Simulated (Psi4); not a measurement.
# UBP86/cc-pVTZ (sweep point 2) run of BF2 (SMILES F[B]F)

Aim: the vertical ionisation energy of BF2 at UBP86/cc-pVTZ (sweep point 2), from 2 runs. 

The results are computed with Psi4 1.11.

## Step 1: Starting point

BF2 has 3 atoms, charge 0, and is taken as a doublet. SMILES: `F[B]F`. Geometry: relaxed at PBE0-D4/def2-TZVP.

Bond lengths: F1–B2 1.306 Å, B2–F3 1.306 Å. Angles: F1–B2–F3 121.1°.

## Step 2: The energy at UBP86/cc-pVTZ (sweep point 2)

calc.dat

```
memory 1.6 GB

molecule {
  0 2
  F      0.513100    -1.044300     0.160000
  B      0.279000     0.240500     0.181300
  F     -0.802900     0.738900    -0.354600
  units angstrom
  symmetry c1
}

set {
  reference uks
  puream true
  scf_type pk
  dft_radial_points 99
  dft_spherical_points 590
  maxiter 150
}

energy("bp86/cc-pVTZ")
```

Command:

```
psi4 -i calc.dat -o calc.out -n 1
```

calc.out:

```text
[...]
  Running in c1 symmetry.
[...]
  Nuclear repulsion =   55.302284297814481
[...]
  Multiplicity = 2
[...]
  Nalpha       = 12
  Nbeta        = 11
[...]
    Number of basis functions: 90
[...]
   @UKS iter   1:  -224.57607467158647   -3.22211e-01   5.63819e-03 DIIS/ADIIS
[...]
   @UKS iter   9:  -224.64917332481781   -2.75566e-09   1.15305e-07 DIIS
[...]
   @S^2 Observed:                7.519011653E-01
[...]
    Orbital Energies [Eh]
    ---------------------
    Alpha Occupied:
       1A    -24.327899     2A    -24.327885     3A     -6.651716
       4A     -1.168354     5A     -1.143777     6A     -0.543130
       7A     -0.504884     8A     -0.461315     9A     -0.456519
      10A     -0.408882    11A     -0.393271    12A     -0.212266
    Alpha Virtual:
      13A     -0.064678    14A      0.077931    15A      0.089295
      16A      0.143115    17A      0.151191    18A      0.288066
      19A      0.313837    20A      0.373447    21A      0.423228
      22A      0.453575    23A      0.463404    24A      0.557067
      25A      0.757309    26A      0.768200    27A      0.776807
[...]
  @UKS Final Energy:  -224.64917332481781
   => Energetics <=
    Nuclear Repulsion Energy =             55.3022842978144809
    One-Electron Energy =                -421.0978723117931395
    Two-Electron Energy =                 166.1263571345081687
    DFT Exchange-Correlation Energy =     -24.9799424453473300
    Empirical Dispersion Energy =           0.0000000000000000
    VV10 Nonlocal Energy =                  0.0000000000000000
    Total Energy =                       -224.6491733248178093
[...]
 Multipole Moments:
 ------------------------------------------------------------------------------------
     Multipole            Electronic (a.u.)      Nuclear  (a.u.)        Total (a.u.)
 ------------------------------------------------------------------------------------
 L = 1.  Multiply by 2.5417464519 to convert [e a0] to [Debye]
 Dipole X            :          0.2015943           -0.1595680            0.0420263
 Dipole Y            :          0.1574671           -0.1247259            0.0327411
 Dipole Z            :          0.0000000            0.0000000            0.0000000
 Magnitude           :                                                    0.0532747
[...]
```

It took 6.3 s on 1 thread of INTEL XEON PLATINUM 8581C at 2.30GHz (Emerald Rapids), shared host; peak memory 0.74 GiB.

## Step 3: The singlet cation, same level

input.dat

```
memory 1600 mb

molecule molecule1 {
  1 1
  F      0.513100    -1.044300     0.160000
  B      0.279000     0.240500     0.181300
  F     -0.802900     0.738900    -0.354600
  symmetry c1
}

set {
  basis                cc-pVTZ
  reference            rks
  puream               true
  scf_type             pk
  dft_radial_points    99
  dft_spherical_points 590
}

energy('bp86')
```

Command:

```
psi4 -i input.dat -o output.dat -n 1
```

output.dat:

```text
[...]
  Running in c1 symmetry.
[...]
  Nuclear repulsion =   55.302284297814481
[...]
  Multiplicity = 1
[...]
  Nalpha       = 11
  Nbeta        = 11
[...]
    Number of basis functions: 90
[...]
   @RKS iter   1:  -224.20649008959685    4.73739e-02   5.08839e-03 DIIS/ADIIS
[...]
   @RKS iter   8:  -224.27336641995603   -2.23742e-07   3.23097e-07 DIIS
[...]
    Orbital Energies [Eh]
    ---------------------
    Doubly Occupied:
       1A    -24.672840     2A    -24.672826     3A     -7.079404
       4A     -1.495972     5A     -1.471919     6A     -0.860987
       7A     -0.828021     8A     -0.778593     9A     -0.776230
      10A     -0.723904    11A     -0.709181
[...]
  @RKS Final Energy:  -224.27336641995603
   => Energetics <=
    Nuclear Repulsion Energy =             55.3022842978144809
    One-Electron Energy =                -413.4031911295812733
    Two-Electron Energy =                 158.4190308645586356
    DFT Exchange-Correlation Energy =     -24.5914904527478662
    Empirical Dispersion Energy =           0.0000000000000000
    VV10 Nonlocal Energy =                  0.0000000000000000
    Total Energy =                       -224.2733664199560337
[...]
 Multipole Moments:
 ------------------------------------------------------------------------------------
     Multipole            Electronic (a.u.)      Nuclear  (a.u.)        Total (a.u.)
 ------------------------------------------------------------------------------------
 L = 1.  Multiply by 2.5417464519 to convert [e a0] to [Debye]
 Dipole X            :          1.1497775           -0.1595680            0.9902096
 Dipole Y            :          0.8986760           -0.1247259            0.7739500
 Dipole Z            :         -0.0000000            0.0000000           -0.0000000
 Magnitude           :                                                    1.2567870
[...]
```

Wall time 4.5 s (1 thread of INTEL XEON PLATINUM 8581C at 2.30GHz (Emerald Rapids), shared host); peak memory 0.73 GiB.

## Step 4: What came out

At UBP86/cc-pVTZ (sweep point 2):

| quantity | value |
| --- | --- |
| doublet BF2: total energy | -224.64917 Eh |
| doublet BF2: dipole moment | 0.14 D |
| doublet BF2: HOMO energy (highest over α and β) | -5.78 eV |
| doublet BF2: LUMO energy (lowest over α and β) | -3.20 eV |
| doublet BF2: ⟨S²⟩ | 0.752 |
| singlet cation: total energy | -224.27337 Eh |
| singlet cation: HOMO energy | -19.30 eV |
| singlet cation: LUMO energy | -14.32 eV |
| singlet cation: HOMO–LUMO gap | 4.98 eV |
| vertical ionisation energy (to the singlet cation) | 10.226 eV |

**Reading.** The vertical ionisation energy comes to 10.23 eV (987 kJ/mol). Only the singlet of the ionised species was computed; a triplet could lie lower.
